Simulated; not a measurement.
# C4H6S: vertical energies of changing the electron count from a Python script

Aim: vertical energies of changing the electron count, for C4H6S, run from a script.

Computed with an electronic-structure code through its Python package. Level of theory: CAM-B3LYP/def2-SVPD.

**1. The structure**

Bond lengths: C1–C2 1.513 Å, C2–C3 1.439 Å, C3–C4 1.319 Å, C3–S5 1.716 Å, C4–S5 1.677 Å, C1–H6 1.161 Å, C1–H7 1.058 Å, C1–H8 1.070 Å, C2–H9 1.072 Å, C2–H10 1.111 Å, C4–H11 1.098 Å. Angles (14 of 19 angles, heavy atoms first): C1–C2–C3 110.4°, C2–C3–C4 155.1°, C2–C3–S5 138.8°, C4–C3–S5 65.6°, C3–C4–S5 68.7°, C3–S5–C4 45.7°, C1–C2–H9 110.5°, C1–C2–H10 107.5°, C3–C2–H9 110.9°, C3–C2–H10 111.1°, C2–C1–H6 107.0°, C2–C1–H7 114.1°, C2–C1–H8 109.8°, C3–C4–H11 142.0°.

The script holds or builds the structure itself.

**2. The code**

File ip_c4h6s.py:

```python
"""Vertical ionisation energy and electron affinity of C4H6S."""

import dft as az


def energy_of(molecule, charge=0, unpaired=0):
    calc = (
        molecule.calculation()
        .basis(gaussian="def2-SVPD")
        .functional("CAM-B3LYP")
    )
    if charge:
        calc = calc.charge(charge)
    if unpaired:
        calc = calc.spin("collinear", total=unpaired)
    return calc.run(threads=1).report["free_energy_ev"]


def main() -> None:
    geometry_ang = [
        ("C", (-0.8496, 0.3726, 1.0242)),
        ("C", (-0.0151, 0.8138, -0.1588)),
        ("C", (0.6225, -0.3198, -0.7736)),
        ("C", (1.0022, -1.5799, -0.8544)),
        ("S", (1.7319, -0.6465, -2.0408)),
        ("H", (-1.3822, 1.3185, 1.4365)),
        ("H", (-0.2893, -0.0604, 1.8106)),
        ("H", (-1.6456, -0.2601, 0.6903)),
        ("H", (-0.6202, 1.3436, -0.8677)),
        ("H", (0.7364, 1.541, 0.2155)),
        ("H", (0.7743, -2.5796, -0.4611)),
    ]
    system = az.Crystal.molecule()
    for symbol, xyz in geometry_ang:
        system = system.atom(symbol, xyz)

    # total-energy differences at one geometry
    parent = energy_of(system, 0, 0)
    cation = energy_of(system, 1, 1)
    print(f"E(N)   = {parent:.5f} eV")
    print(f"E(N-1) = {cation:.5f} eV  (1 unpaired)")
    print(f"vertical ionisation energy {cation - parent:.3f} eV")
    anion = energy_of(system, -1, 1)
    print(f"E(N+1) = {anion:.5f} eV  (1 unpaired)")
    print(f"vertical electron affinity {parent - anion:.3f} eV" + ("" if anion < parent else " (unbound in this basis)"))
    print(f"fundamental gap IP - EA = {cation + anion - 2 * parent:.3f} eV")


if __name__ == "__main__":
    main()
```

**3. Launch**

Started as:

```console
$ python ip_c4h6s.py
```

The program printed:

```text
E(N)   = -15069.51023 eV
E(N-1) = -15062.37028 eV  (1 unpaired)
vertical ionisation energy 7.140 eV
E(N+1) = -15068.27313 eV  (1 unpaired)
vertical electron affinity -1.237 eV (unbound in this basis)
fundamental gap IP - EA = 8.377 eV
```

Wall time 47 s (1 thread of Arm Neoverse V2, shared host); peak memory 0.64 GiB.

**4. Run by run**

One row for each of the 3 runs:

| run | system | unpaired or total moment | energy (eV) | <S²> | SCF cycles | CPU time (s) |
| --- | --- | --- | --- | --- | --- | --- |
| 1 | C4H6S | not set | -15069.5102 | 0.00 | 19 | 5.4 |
| 2 | C4H6S, charge +1 | 1 | -15062.3703 | 0.75 | 21 | 13 |
| 3 | C4H6S, charge -1 | 1 | -15068.2731 | 0.76 | 50 | 28 |

Totals carry meaning only in balanced differences at one level of theory.

**5. What came out**

| quantity | value |
| --- | --- |
| vertical ionisation energy | 7.140 eV |
| vertical electron affinity | -1.237 eV |
| runs compared | 3 |

The ionisation energy is a difference of two total energies at the neutral geometry. The added electron isn't bound in this basis, so the negative affinity reflects the basis as much as the molecule. At this unrelaxed geometry removing an electron costs 7.14 eV and an added one is unbound in this basis (by 1.24 eV). The geometry is a force-field or estimated start, not a minimum of this method, and the basis set is short of its limit. All parts are taken at fixed geometry, without zero-point energy. At an unrelaxed start these energies can be a whole eV from those at the minimum, and a small affinity can change sign. A negative electron affinity means that the anion is unbound here; its size hangs on the basis and tends to about zero as the basis grows, and so does its part in any gap built on it.
